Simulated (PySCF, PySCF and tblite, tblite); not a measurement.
# C3H5NO: conformers and averaged spectra, part 4 of 4

PySCF and tblite. Atoms count from 0.

### 24 Averages: properties at PBE0/pcSseg-1 in acetone

The job: settings as JSON, then the geometry in Å.

```
{"job": {"study": "conf", "smiles": "COCC#N", "search": {"seed": 3088, "n_embed": 90, "ff_keep": 14, "window": 4.0, "nmax": 5, "temps": [150, 200, 250, 298.15, 400], "t_ref": 298.15, "order": 0.002, "geom": true}, "level": {"nmr": {"xc": "PBE0", "basis": "pcSseg-1", "solvent": "acetone"}, "sp": {"xc": "PBE0", "basis": "def2-TZVP", "solvent": "acetone"}}, "kind": "conf"}, "charge": 0, "multiplicity": 1}
C     -1.297037    -0.073583     0.427921
O     -0.466467     0.857212    -0.212908
C      0.696494     0.313842    -0.734340
C      1.634954    -0.164848     0.298668
N      2.348032    -0.545775     1.126032
H     -2.191307     0.466027     0.765058
H     -0.804890    -0.530098     1.306501
H     -1.606694    -0.883211    -0.260616
H      0.494604    -0.533927    -1.421012
H      1.201192     1.099017    -1.317832
```

What it wrote:

```text
conformer  sym    E(xTB)   E(DFT)   G(298.15 K)  weight  dipole/D
    1     C1      0.000    0.000    0.000   0.9007    4.212
    2     Cs      1.396    0.978    1.306   0.0993    5.989

mean shielding (ppm) by class
class atoms           150 K      200 K      250 K   298.15 K      400 K
  0 C  0            125.752    125.736     125.72    125.707    125.685
  1 O  1            333.008    333.021    333.033    333.043     333.06
  2 C  2            126.262    126.279    126.295    126.309    126.332
  3 C  3             58.568     58.557     58.547     58.538     58.524
  4 N  4            -30.385    -30.265     -30.15    -30.052    -29.892
  5 H  5,6,7         27.747     27.749     27.751     27.753     27.755
  6 H  8,9           26.919     26.925      26.93     26.935     26.943
```

Against the first level, at 298 K (shifts, ppm; largest changes first):

| atoms | PBE0/pcSseg-1 | PBE0/pcSseg-1 in acetone | change |
| --- | --- | --- | --- |
| N4 | 316.6 | 298.5 | -18.1 |
| C3 | 120.5 | 126.9 | +6.4 |
| O1 | 8.2 | 9.7 | +1.6 |
| C0 | 58.5 | 59.7 | +1.3 |
| C2 | 58.0 | 59.1 | +1.1 |
| H8, H9 | 3.92 | 4.31 | +0.39 |
| H5, H6, H7 | 3.38 | 3.49 | +0.11 |

Weights: from PBE0/def2-TZVP energies 1: 96 %, 2: 4 %; from PBE0/def2-TZVP in acetone energies 1: 90 %, 2: 10 % (with a dispersion term where the level has one and the same thermal terms, so they don't follow from the SCF energies alone).

### 25 Shieldings, conformer 1: PBE0/pcSseg-1 in water

The job: settings as JSON, then the geometry in Å.

```
{"job": {"xc": "PBE0", "basis": "pcSseg-1", "solvent": "water", "kind": "nmr", "pop": false}, "charge": 0, "multiplicity": 1}
C     -1.297037    -0.073583     0.427921
O     -0.466467     0.857212    -0.212908
C      0.696494     0.313842    -0.734340
C      1.634954    -0.164848     0.298668
N      2.348032    -0.545775     1.126032
H     -2.191307     0.466027     0.765058
H     -0.804890    -0.530098     1.306501
H     -1.606694    -0.883211    -0.260616
H      0.494604    -0.533927    -1.421012
H      1.201192     1.099017    -1.317832
```

What it wrote:

```text
coarse grid: 8512 points
cycle   1  E = -246.8530336727  dE =  5.593e-01  |g| = 5.809e-01  |ddm| = 2.731e+00
cycle   2  E = -246.7213288165  dE =  1.317e-01  |g| = 1.001e+00  |ddm| = 1.080e+00
cycle   3  E = -246.9142362258  dE = -1.929e-01  |g| = 1.393e-01  |ddm| = 6.959e-01
cycle   4  E = -246.9175629386  dE = -3.327e-03  |g| = 6.247e-02  |ddm| = 1.156e-01
cycle   5  E = -246.9183025958  dE = -7.397e-04  |g| = 7.905e-03  |ddm| = 4.089e-02
cycle   6  E = -246.9183152998  dE = -1.270e-05  |g| = 2.269e-03  |ddm| = 7.363e-03
cycle   7  E = -246.9183163980  dE = -1.098e-06  |g| = 4.574e-04  |ddm| = 1.730e-03
final grid: 82688 points
cycle   8  E = -246.9577864342  dE = -1.496e-05  |g| = 9.745e-03  |ddm| = 1.815e-02
cycle   9  E = -246.9577726526  dE =  1.378e-05  |g| = 1.339e-02  |ddm| = 1.267e-02
cycle  10  E = -246.9578036943  dE = -3.104e-05  |g| = 1.076e-03  |ddm| = 7.533e-03
cycle  11  E = -246.9578039421  dE = -2.479e-07  |g| = 1.806e-04  |ddm| = 8.691e-04
cycle  12  E = -246.9578039447  dE = -2.529e-09  |g| = 1.491e-04  |ddm| = 1.988e-04
cycle  13  E = -246.9578039491  dE = -4.481e-09  |g| = 2.403e-05  |ddm| = 9.644e-05
cycle  14  E = -246.9578039493  dE = -1.376e-10  |g| = 4.112e-06  |ddm| = 2.051e-05
converged SCF energy = -246.9578039493

GIAO shielding tensors (ppm)
atom      isotropic    diamagn.    paramagn.     s11        s22        s33       span
  0 C      125.765     246.954    -121.188     92.538    102.364    182.394     89.856
  1 O      333.414     394.979     -61.565    312.163    325.994    362.085     49.923
  2 C      126.224     244.233    -118.008    100.086    105.641    172.946     72.860
  3 C       58.250     262.120    -203.870    -60.952    -55.661    291.365    352.317
  4 N      -29.302     341.135    -370.437   -203.004   -172.452    287.548    490.552
  5 H       27.464      28.484      -1.020     23.658     25.208     33.525      9.867
  6 H       27.683      30.554      -2.871     24.216     26.362     32.470      8.254
  7 H       28.066      29.320      -1.253     24.710     25.677     33.812      9.101
  8 H       27.161      27.651      -0.490     22.722     26.839     31.920      9.198
  9 H       26.607      25.793       0.814     21.974     25.918     31.930      9.956
```

Run time: 6.8 s. Hardware: 1 thread of Arm Neoverse V1, shared host; peak memory 0.55 GiB.

In short: HOMO -8.19 eV, LUMO 0.12 eV; dipole 4.14 D.

### 26 Single-point energy, conformer 1: PBE0/def2-TZVP in water

Changed since step 25:

```diff
@@ -1,2 +1,2 @@
-{"job": {"xc": "PBE0", "basis": "pcSseg-1", "solvent": "water", "kind": "nmr", "pop": false}, "charge": 0, "multiplicity": 1}
+{"job": {"xc": "PBE0", "basis": "def2-TZVP", "solvent": "water", "kind": "sp"}, "charge": 0, "multiplicity": 1}
 C     -1.297037    -0.073583     0.427921
```

What it wrote:

```text
coarse grid: 8512 points
cycle   1  E = -247.0198405554  dE =  5.521e-01  |g| = 5.962e-01  |ddm| = 2.363e+00
cycle   2  E = -246.8787027945  dE =  1.411e-01  |g| = 1.038e+00  |ddm| = 1.190e+00
cycle   3  E = -247.0836846244  dE = -2.050e-01  |g| = 1.387e-01  |ddm| = 8.064e-01
cycle   4  E = -247.0866985365  dE = -3.014e-03  |g| = 7.207e-02  |ddm| = 1.184e-01
cycle   5  E = -247.0876835652  dE = -9.850e-04  |g| = 1.040e-02  |ddm| = 5.211e-02
cycle   6  E = -247.0877051873  dE = -2.162e-05  |g| = 2.470e-03  |ddm| = 1.056e-02
cycle   7  E = -247.0877064383  dE = -1.251e-06  |g| = 5.410e-04  |ddm| = 2.018e-03
final grid: 82688 points
cycle   8  E = -247.0791778062  dE = -3.894e-05  |g| = 9.498e-03  |ddm| = 6.203e-02
cycle   9  E = -247.0791647658  dE =  1.304e-05  |g| = 1.299e-02  |ddm| = 1.240e-02
cycle  10  E = -247.0791936870  dE = -2.892e-05  |g| = 1.261e-03  |ddm| = 7.269e-03
cycle  11  E = -247.0791940055  dE = -3.185e-07  |g| = 2.446e-04  |ddm| = 1.082e-03
cycle  12  E = -247.0791940094  dE = -3.936e-09  |g| = 2.142e-04  |ddm| = 3.049e-04
cycle  13  E = -247.0791940186  dE = -9.211e-09  |g| = 2.950e-05  |ddm| = 1.519e-04
cycle  14  E = -247.0791940188  dE = -1.932e-10  |g| = 5.745e-06  |ddm| = 2.351e-05
converged SCF energy = -247.0791940188
```

Wall time 7 s (1 thread of Arm Neoverse V1, shared host); peak memory 0.75 GiB.

This run: HOMO -8.22 eV, LUMO 0.04 eV; dipole 4.27 D.

### 27 Shieldings, conformer 2: PBE0/pcSseg-1 in water

The job: settings as JSON, then the geometry in Å.

```
{"job": {"xc": "PBE0", "basis": "pcSseg-1", "solvent": "water", "kind": "nmr", "pop": false}, "charge": 0, "multiplicity": 1}
C     -1.524367    -0.026604    -0.011601
O     -0.367316     0.569097     0.496829
C      0.759567    -0.225110     0.336076
C      1.934584     0.459479     0.876332
N      2.874104     0.982357     1.300053
H     -1.759378    -0.978085     0.503841
H     -1.439883    -0.233340    -1.096272
H     -2.353227     0.675058     0.149127
H      0.661874    -1.199622     0.859168
H      0.958805    -0.456548    -0.731587
```

What it wrote:

```text
coarse grid: 8512 points
cycle   1  E = -246.8519334051  dE =  5.730e-01  |g| = 5.794e-01  |ddm| = 2.751e+00
cycle   2  E = -246.7278230851  dE =  1.241e-01  |g| = 9.811e-01  |ddm| = 1.063e+00
cycle   3  E = -246.9126551576  dE = -1.848e-01  |g| = 1.422e-01  |ddm| = 6.850e-01
cycle   4  E = -246.9161461452  dE = -3.491e-03  |g| = 6.103e-02  |ddm| = 1.188e-01
cycle   5  E = -246.9168545551  dE = -7.084e-04  |g| = 7.211e-03  |ddm| = 3.926e-02
cycle   6  E = -246.9168651945  dE = -1.064e-05  |g| = 1.964e-03  |ddm| = 6.549e-03
cycle   7  E = -246.9168660275  dE = -8.330e-07  |g| = 4.384e-04  |ddm| = 1.513e-03
final grid: 82688 points
cycle   8  E = -246.9560964917  dE = -1.556e-05  |g| = 9.548e-03  |ddm| = 1.771e-02
cycle   9  E = -246.9560845044  dE =  1.199e-05  |g| = 1.285e-02  |ddm| = 1.180e-02
cycle  10  E = -246.9561129810  dE = -2.848e-05  |g| = 1.076e-03  |ddm| = 6.983e-03
cycle  11  E = -246.9561132259  dE = -2.449e-07  |g| = 2.539e-04  |ddm| = 8.463e-04
cycle  12  E = -246.9561132360  dE = -1.014e-08  |g| = 1.336e-04  |ddm| = 2.427e-04
cycle  13  E = -246.9561132396  dE = -3.551e-09  |g| = 2.524e-05  |ddm| = 8.985e-05
cycle  14  E = -246.9561132397  dE = -1.519e-10  |g| = 3.433e-06  |ddm| = 2.099e-05
converged SCF energy = -246.9561132397

GIAO shielding tensors (ppm)
atom      isotropic    diamagn.    paramagn.     s11        s22        s33       span
  0 C      125.143     244.657    -119.514     93.983     97.771    183.677     89.694
  1 O      334.095     395.579     -61.483    300.965    331.529    369.792     68.827
  2 C      126.915     244.359    -117.444    102.046    103.216    175.483     73.438
  3 C       57.810     259.655    -201.844    -60.445    -58.406    292.282    352.727
  4 N      -24.637     340.974    -365.611   -191.876   -170.450    288.416    480.293
  5 H       27.969      28.289      -0.320     24.292     25.610     34.004      9.712
  6 H       27.987      28.773      -0.786     24.330     25.633     33.998      9.668
  7 H       27.470      27.811      -0.342     23.702     25.000     33.707     10.005
  8 H       27.097      27.130      -0.033     23.439     26.303     31.550      8.110
  9 H       27.115      27.852      -0.738     23.473     26.331     31.540      8.067
```

It took 6.9 s on 1 thread of Arm Neoverse V1, shared host; peak memory 0.55 GiB.

This run: HOMO -7.92 eV, LUMO 0.09 eV; dipole 6.07 D.

### 28 Single-point energy, conformer 2: PBE0/def2-TZVP in water

Changed since step 27:

```diff
@@ -1,2 +1,2 @@
-{"job": {"xc": "PBE0", "basis": "pcSseg-1", "solvent": "water", "kind": "nmr", "pop": false}, "charge": 0, "multiplicity": 1}
+{"job": {"xc": "PBE0", "basis": "def2-TZVP", "solvent": "water", "kind": "sp"}, "charge": 0, "multiplicity": 1}
 C     -1.524367    -0.026604    -0.011601
```

What it wrote:

```text
coarse grid: 8512 points
cycle   1  E = -247.0192596747  dE =  5.651e-01  |g| = 5.944e-01  |ddm| = 2.348e+00
cycle   2  E = -246.8850623398  dE =  1.342e-01  |g| = 1.020e+00  |ddm| = 1.234e+00
cycle   3  E = -247.0826709279  dE = -1.976e-01  |g| = 1.387e-01  |ddm| = 8.318e-01
cycle   4  E = -247.0856463789  dE = -2.975e-03  |g| = 7.235e-02  |ddm| = 1.239e-01
cycle   5  E = -247.0866435866  dE = -9.972e-04  |g| = 9.522e-03  |ddm| = 5.245e-02
cycle   6  E = -247.0866617972  dE = -1.821e-05  |g| = 2.161e-03  |ddm| = 9.645e-03
cycle   7  E = -247.0866627626  dE = -9.654e-07  |g| = 5.145e-04  |ddm| = 1.772e-03
final grid: 82688 points
cycle   8  E = -247.0780457955  dE = -4.007e-05  |g| = 9.306e-03  |ddm| = 5.690e-02
cycle   9  E = -247.0780341836  dE =  1.161e-05  |g| = 1.253e-02  |ddm| = 1.156e-02
cycle  10  E = -247.0780609041  dE = -2.672e-05  |g| = 1.227e-03  |ddm| = 7.156e-03
cycle  11  E = -247.0780612045  dE = -3.004e-07  |g| = 2.708e-04  |ddm| = 1.071e-03
cycle  12  E = -247.0780612110  dE = -6.485e-09  |g| = 2.178e-04  |ddm| = 3.375e-04
cycle  13  E = -247.0780612205  dE = -9.512e-09  |g| = 3.128e-05  |ddm| = 1.573e-04
cycle  14  E = -247.0780612207  dE = -2.237e-10  |g| = 4.699e-06  |ddm| = 2.472e-05
converged SCF energy = -247.0780612207
```

Wall time 7.7 s (1 thread of Arm Neoverse V1, shared host); peak memory 0.76 GiB.

This run: HOMO -7.97 eV, LUMO 0.00 eV; dipole 6.07 D.

### 29 Averages: properties at PBE0/pcSseg-1 in water

The job: settings as JSON, then the geometry in Å.

```
{"job": {"study": "conf", "smiles": "COCC#N", "search": {"seed": 3088, "n_embed": 90, "ff_keep": 14, "window": 4.0, "nmax": 5, "temps": [150, 200, 250, 298.15, 400], "t_ref": 298.15, "order": 0.002, "geom": true}, "level": {"nmr": {"xc": "PBE0", "basis": "pcSseg-1", "solvent": "water"}, "sp": {"xc": "PBE0", "basis": "def2-TZVP", "solvent": "water"}}, "kind": "conf"}, "charge": 0, "multiplicity": 1}
C     -1.297037    -0.073583     0.427921
O     -0.466467     0.857212    -0.212908
C      0.696494     0.313842    -0.734340
C      1.634954    -0.164848     0.298668
N      2.348032    -0.545775     1.126032
H     -2.191307     0.466027     0.765058
H     -0.804890    -0.530098     1.306501
H     -1.606694    -0.883211    -0.260616
H      0.494604    -0.533927    -1.421012
H      1.201192     1.099017    -1.317832
```

What it wrote:

```text
conformer  sym    E(xTB)   E(DFT)   G(298.15 K)  weight  dipole/D
    1     C1      0.000    0.000    0.000   0.8928    4.271
    2     Cs      1.396    0.927    1.256   0.1072    6.068

mean shielding (ppm) by class
class atoms           150 K      200 K      250 K   298.15 K      400 K
  0 C  0            125.745    125.728    125.712    125.698    125.677
  1 O  1            333.436    333.455    333.473    333.487     333.51
  2 C  2            126.247    126.266    126.284    126.299    126.322
  3 C  3             58.236     58.224     58.213     58.203     58.188
  4 N  4             -29.15    -29.021    -28.901    -28.802    -28.642
  5 H  5,6,7          27.74     27.742     27.744     27.745     27.748
  6 H  8,9           26.891     26.897     26.903     26.908     26.915
```

Against the first level, at 298 K (shifts, ppm; largest changes first):

| atoms | PBE0/pcSseg-1 | PBE0/pcSseg-1 in water | change |
| --- | --- | --- | --- |
| N4 | 316.6 | 297.4 | -19.2 |
| C3 | 120.5 | 127.3 | +6.8 |
| O1 | 8.2 | 9.7 | +1.5 |
| C0 | 58.5 | 59.8 | +1.3 |
| C2 | 58.0 | 59.2 | +1.2 |
| H8, H9 | 3.92 | 4.33 | +0.41 |
| H5, H6, H7 | 3.38 | 3.49 | +0.12 |

Weights: from PBE0/def2-TZVP energies 1: 96 %, 2: 4 %; from PBE0/def2-TZVP in water energies 1: 89 %, 2: 11 % (with a dispersion term where the level has one and the same thermal terms, so they don't follow from the SCF energies alone).

### 30 Outcome

What follows sums up all 4 parts.

| quantity | value |
| --- | --- |
| conformers | 2; the first in weight is no. 1 (C1), 96 % at 298 K |
| root-mean-square dipole | 3.37 D |
| averaged 13C shifts (PBE0/pcSseg-1) | 120.5, 58.5, 58.0 ppm |
| averaged 1H shifts (PBE0/pcSseg-1) | 3.92, 3.38 ppm |

What this shows: At 298 K conformer 1 holds 96 % of the ensemble (100 % at 150 K, 93 % at 400 K). Between PBE0/pcSseg-1 and PBE0/pcSseg-1 in cyclohexane, N4 changes most, by 7.6 ppm; the energies behind both averages, dispersion terms included where typed, rank the same conformer first. Going from PBE0/pcSseg-1 to PBE0/pcSseg-1 in chloroform moves N4 most, by 13.7 ppm; the energies behind both averages, dispersion terms included where typed, rank the same conformer first. Between PBE0/pcSseg-1 and PBE0/pcSseg-1 in acetone, N4 changes most, by 18.1 ppm; the energies behind both averages, dispersion terms included where typed, rank the same conformer first. Between PBE0/pcSseg-1 and PBE0/pcSseg-1 in water, N4 changes most, by 19.2 ppm; the energies behind both averages, dispersion terms included where typed, rank the same conformer first.
